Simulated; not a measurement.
# One shape, several levels: quartet C2H3O

Aim: a comparison of 6 runs (UHF/STO-3G, UHF/aug-cc-pVDZ, U-wB97X/aug-cc-pVDZ, UPBE0/aug-cc-pVDZ, USVWN5/aug-cc-pVDZ, UCCSD(T)/aug-cc-pVDZ) of quartet C2H3O. 

The calculation is run with an electronic-structure code.

33 further runs of the same task are left out: 33 set aside as unsound or not needed. Runs told in other sessions of the task aren't counted.

### 1 Starting point

The species is C2H3O (6 atoms), meant as a quartet with charge 0. SMILES of the parent species: `C=C[O]`. Geometry: relaxed at PBE0-D4/def2-TZVP. That shape belongs to the parent species and isn't relaxed for this state.

Bond lengths: C1–C2 1.420 Å, C2–O3 1.226 Å, C1–H4 1.083 Å, C1–H5 1.083 Å, C2–H6 1.106 Å. Angles: C1–C2–O3 123.0°, C1–C2–H6 116.8°, O3–C2–H6 120.2°, C2–C1–H4 119.3°, C2–C1–H5 121.1°, H4–C1–H5 119.6°.

### 2 The energy at UHF/STO-3G (run 1)

The input, input.yaml:

```yaml
crystal:
  periodic: [false, false, false]
  atoms:
    - {symbol: C, position_ang: [-0.535600, 0.055800, -0.481000]}
    - {symbol: C, position_ang: [0.531200, -0.055700, 0.450000]}
    - {symbol: O, position_ang: [0.984900, -1.132800, 0.821000]}
    - {symbol: H, position_ang: [-0.977900, -0.844800, -0.889800]}
    - {symbol: H, position_ang: [-0.912600, 1.024000, -0.787600]}
    - {symbol: H, position_ang: [0.952100, 0.889600, 0.841100]}
basis:
  gaussian:
    orbitals: STO-3G
magnetization:
  spin_polarized: true
  initial_magnetization: 3
hamiltonian:
  xc: hf
accuracy: high
output:
  orbitals: {seedname: orbitals}
```

Launch:

```console
$ dft run input.yaml --threads 1 --pin off --max-ram 2610MiB --events-out events.jsonl --progress --plain --runs-dir runs
```

Output:

```text
Warning: RAYON_NUM_THREADS=1 ignored (pool sized by the plan → 1); use --threads N
Functional definition: HF
  name "HF"
  exchange = exact_x
  correlation = 0
319 factors; integrals over basis functions are off by at most 2.8e-8 eV
mean field evaluation 1: about -4085.3036 eV, gradient 1.1e1 eV
mean field evaluation 2: about -4085.4432 eV, gradient 1.1e1 eV
mean field evaluation 4: about -4086.9270 eV, gradient 2.2e0 eV
mean field evaluation 8: about -4087.0544 eV, gradient 3.1e-4 eV
mean field -4087.05298406 eV, -150.1964268603 hartree, gradient 2.5e-8 eV, S^2 3.766566; 0 other end points of the search recorded, 0 dependent functions left out
reference -4087.05298406 eV, -150.1964268603 hartree; 13, 10 occupied and 5, 8 virtual orbitals, 319 factors
Total energy: -4087.05298406 eV, -150.1964268603 hartree
```

It took 0.1 s on 1 thread of Arm Neoverse V2, shared host.

### 3 The energy at UHF/aug-cc-pVDZ (run 2)

The input, run.yaml:

```yaml
crystal:
  periodic: [false, false, false]
  atoms:
    - {symbol: C, position_ang: [-0.535600, 0.055800, -0.481000]}
    - {symbol: C, position_ang: [0.531200, -0.055700, 0.450000]}
    - {symbol: O, position_ang: [0.984900, -1.132800, 0.821000]}
    - {symbol: H, position_ang: [-0.977900, -0.844800, -0.889800]}
    - {symbol: H, position_ang: [-0.912600, 1.024000, -0.787600]}
    - {symbol: H, position_ang: [0.952100, 0.889600, 0.841100]}
basis:
  gaussian:
    orbitals: aug-cc-pVDZ
magnetization:
  spin_polarized: true
  initial_magnetization: 3
hamiltonian:
  xc: hf
accuracy: high
output: {orbitals: {seedname: orbitals}}
```

Launch:

```console
$ dft run run.yaml --threads 1 --pin off --max-ram 2610MiB --events-out events.jsonl --progress --plain --runs-dir runs
```

Output:

```text
Warning: RAYON_NUM_THREADS=1 ignored (pool sized by the plan → 1); use --threads N
Functional definition: HF
  name "HF"
  exchange = exact_x
  correlation = 0
1866 factors; integrals over basis functions are off by at most 2.9e-9 eV
mean field evaluation 1: about -4138.2351 eV, gradient 1.6e1 eV
mean field evaluation 2: about -4138.2738 eV, gradient 1.6e1 eV
mean field evaluation 4: about -4140.6188 eV, gradient 3.2e0 eV
mean field evaluation 8: about -4140.9186 eV, gradient 4.6e-1 eV
mean field evaluation 16: about -4140.9249 eV, gradient 5.6e-8 eV
mean field evaluation 32: about -4139.2252 eV, gradient 6.6e-1 eV
mean field -4140.92485471 eV, -152.1761815911 hartree, gradient 5.6e-8 eV, S^2 3.779724; 0 other end points of the search recorded, 0 dependent functions left out
reference -4140.92485471 eV, -152.1761815911 hartree; 13, 10 occupied and 83, 86 virtual orbitals, 1866 factors
Total energy: -4140.92485471 eV, -152.1761815911 hartree
```

Run time: 3.6 s. Hardware: 1 thread of Arm Neoverse V2, shared host; peak memory 0.27 GiB.

Runs 3 to 5 aren't shown in full; the table further down has their settings and results.

### 4 A single-point energy at UCCSD(T)/aug-cc-pVDZ (run 6)

Edit run.yaml of step 3 so:

```diff
@@ -12,2 +12,4 @@
     orbitals: aug-cc-pVDZ
+total_charge: 0
+accuracy: high
 magnetization:
@@ -15,5 +17,6 @@
   initial_magnetization: 3
-hamiltonian:
-  xc: hf
-accuracy: high
-output: {orbitals: {seedname: orbitals}}
+scf:
+  omitted_lower_state_checks: [cluster_reference, increment]
+correlation:
+  method: ccsd_t
+  frozen_orbitals: {C: 1, H: 0, O: 1}
```

Launch:

```console
$ dft run run.yaml --threads 1 --pin off --max-ram 2610MiB --events-out events.jsonl --progress --plain --runs-dir runs
```

Output:

```text
Warning: RAYON_NUM_THREADS=1 ignored (pool sized by the plan → 1); use --threads N
[... 12 lines left out ...]
3 core orbitals not correlated: weight in the atoms' cores, before any rotation towards them, 1.000 or more for the frozen orbitals, at most 0.000 for the correlated occupied ones
[... 29 lines left out ...]
Total energy: -4153.05421355 eV, -152.6219273069 hartree
Checks for a lower state left out: cluster_reference, increment
```

It took 64 s on 1 thread of Arm Neoverse V2, shared host; peak memory 1.3 GiB.

### 5 All runs side by side

| run | level | frozen core orbitals | energy (Eh) | HOMO energy (eV) | ⟨S²⟩ | wall time |
| --- | --- | --- | --- | --- | --- | --- |
| 1 | UHF/STO-3G | – | -150.196427 | -4.31 | 3.767 | 0.1 s |
| 2 | UHF/aug-cc-pVDZ | – | -152.176182 | -6.13 | 3.780 | 3.6 s |
| 3 | U-wB97X/aug-cc-pVDZ | – | -152.971426 | -5.14 | 3.761 | 39 s |
| 4 | UPBE0/aug-cc-pVDZ | – | -152.845759 | -2.92 | 3.761 | 9 s |
| 5 | USVWN5/aug-cc-pVDZ | – | -151.733900 | -1.75 | 3.755 | 4.5 s |
| 6 | UCCSD(T)/aug-cc-pVDZ | 3 | -152.621927 | – | 3.780 | 64 s |

### 6 Summary of results

```
                                          quantity          value
                               run 6: total energy  -152.62193 Eh
run 6: correlation energy (3 core orbitals frozen)     -445.7 mEh
                             run 6: (T) correction     -13.14 mEh
          run 6: ⟨S²⟩ of the reference determinant          3.780
                              run 6: T1 diagnostic          0.030
```

In words: Totals of different functionals can't be ranked against each other. In run 1 the basis is minimal, so the values are rough. All runs together took 2 min, the longest 64 s.
